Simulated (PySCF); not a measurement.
## Where the electron goes

C4H4ClF.
Cartesian coordinates in Å at the GFN2-xTB level; atoms count from 1:
```xyz
10
C4H4ClF angstrom
F      1.963    1.145    0.792
C      1.391   -0.009    0.355
Cl     2.233   -0.506   -1.167
C     -0.030    0.157    0.083
C     -1.086    0.895   -0.108
C     -1.293   -0.587   -0.247
H      1.602   -0.788    1.100
H     -1.551    1.848   -0.133
H     -1.413   -1.019   -1.233
H     -1.807   -1.132    0.536
```

Computed with TDDFT PBE0/def2-SVPD, vertical, gas phase, core orbitals frozen in the response in PySCF.

Frontier orbitals with the atoms that hold most of them (Löwdin shares over 4%, at most four atoms; ? is withheld):

| orbital | ε (eV) | atoms |
| --- | --- | --- |
| HOMO-3 | -9.40 | Cl3 64%, C6 10%, C2 7%, C5 6% |
| HOMO-2 | -9.19 | Cl3 52%, C6 14%, C4 11%, C5 6% |
| HOMO-1 | -8.92 | ? |
| HOMO | -7.68 | C5 29%, C4 28%, C6 17%, H9 7% |
| LUMO | -1.14 | ? |
| LUMO+1 | 0.58 | Cl3 24%, C2 21%, H7 18%, C4 11% |
| LUMO+2 | 1.05 | Cl3 27%, C6 18%, C5 17%, H9 11% |

(1) Give the leading atoms of the HOMO-1.

(2) Which atoms hold the LUMO, and with what shares?

(3) How does S1 compare with the orbital gap of 6.54 eV?

(4) One configuration dominates each of S1, S2, S3 and S5. Which, and how do the shares of the two leading atoms of either orbital change from the occupied to the empty one?

Results:

(1) Cl3 (bonded to C) 44%; C6 (bonded to 2 C and 2 H) 17%; C5 (bonded to 2 C and H) 10%; C4 (bonded to 3 C) 9%. By element: chlorine 44%, carbon 36% or more.

(2) C5 (bonded to 2 C and H) 27%; Cl3 (bonded to C) 24%; C4 (bonded to 3 C) 22%; C2 (bonded to C, Cl, F and H) 14%. By element: carbon 63% or more, chlorine 24%.

(3) S1 is at 5.72 eV (f = 0.159), 0.82 eV below the gap, made of HOMO→LUMO (96%). 

(4) 
- S1 (5.72 eV, f 0.159), HOMO→LUMO (96%): C5 29% → 27%, C4 28% → 22%, Cl3 at most 7% → 24%
- S2 (6.15 eV, f 0.0013), HOMO-1→LUMO (89%): Cl3 44% → 24%, C6 17% → at most 13%, C5 10% → 27%
- S3 (6.47 eV, f 0.0007), HOMO-2→LUMO (86%): Cl3 52% → 24%, C6 14% → at most 13%, C5 6% → 27%
- S5 (7.09 eV, f 0.020), HOMO→LUMO+1 (96%): C5 29% → at most 12%, C4 28% → 11%, Cl3 at most 7% → 24%, C2 at most 7% → 21%

Löwdin shares depend on the basis, the more so with diffuse functions.

On one thread of an Intel Xeon Platinum 8488C, no GPU (shared host), this took 13 s wall and 0.71 GiB of memory at its peak.

One conformer stands for the species.
